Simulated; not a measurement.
Born–Oppenheimer molecular dynamics of H$_{4}$NOSi (7 atoms, charge 0, multiplicity 2). It starts at the highest image of a converged band. Of that band: The profile has 2 maxima (images 1, 5) with wells between them (image 2): this band takes more than one step, which may be the mechanism or a detour left from its start path. Neighbouring images differ by up to 1.7 eV, so the band resolves the path poorly. A vibrational analysis at the climbing image gives one clearly imaginary mode, 1127i cm⁻¹: a first-order saddle point.

Level of theory: UKS PBE-D4/def2-SVP.

```
ensemble                      : NVE (velocity Verlet)
time step                     : 0.5 fs
steps asked                   : 200
starting velocities drawn for : 100 K
seed                          : 10195
```

First frame:

```xyz
7
Properties=species:S:1:pos:R:3
N -0.571 0.753 -0.619
Si 0.386 0.762 0.857
O 1.210 -1.029 0.607
H -0.716 1.623 -1.139
H -1.249 0.042 -0.911
H 0.170 -0.850 1.397
H 0.832 -1.369 -0.237
```

Problem. What does the run give?

Solution. The run went to its last step.

- steps done: 200
- time covered: 100 fs
- mean temperature over the second half: 1822 K
- spread of the potential energy over the second half: 36.8 meV per atom
- mean potential energy of the second half above the start: -159.0 meV per atom

The conserved energy stayed within 0.19 meV per atom of its start (net change 0.0081 meV per atom), so the integration is sound. The system heated up, since it started high on the potential surface and ran downhill. A run of 0.1 ps of so small a system gives no equilibrium averages.

Problem. What happens to the structure?

Solution. The step under study would form O3–H6 and break Si2–H6. These pairs go: O3–H6 1.32 → 2.93 Å, Si2–H6 1.71 → 1.60 Å. In the last frame they stand as before the step (other bonds may differ from the relaxed reactants and products). It ends as one piece, H4NOSi. Pairs count as bonded within 1.25 times the sum of covalent radii (0.12 Å more for H–H). The details hang on the random start.

Problem. How do temperature and energy run in time?

Solution. 
| time (fs) | T (K) | potential energy less start (eV) | conserved less start (meV/atom) |
| --- | --- | --- | --- |
| 0.0 | 100 | 0.000 | 0.00 |
| 8.0 | 66 | 0.022 | 0.01 |
| 16.0 | 67 | 0.021 | 0.02 |
| 24.0 | 406 | -0.197 | 0.02 |
| 32.0 | 1831 | -1.119 | -0.03 |
| 40.0 | 2446 | -1.518 | -0.16 |
| 48.0 | 795 | -0.449 | 0.03 |
| 56.0 | 1736 | -1.058 | -0.10 |
| 64.0 | 1902 | -1.165 | -0.01 |
| 72.0 | 2087 | -1.286 | -0.16 |
| 80.0 | 1318 | -0.787 | 0.00 |
| 88.0 | 2192 | -1.353 | -0.10 |
| 96.0 | 2048 | -1.260 | -0.07 |

Run time: 3.2 min on 2 threads of Arm Neoverse V2, with other jobs on the host, peak memory 0.13 GiB.
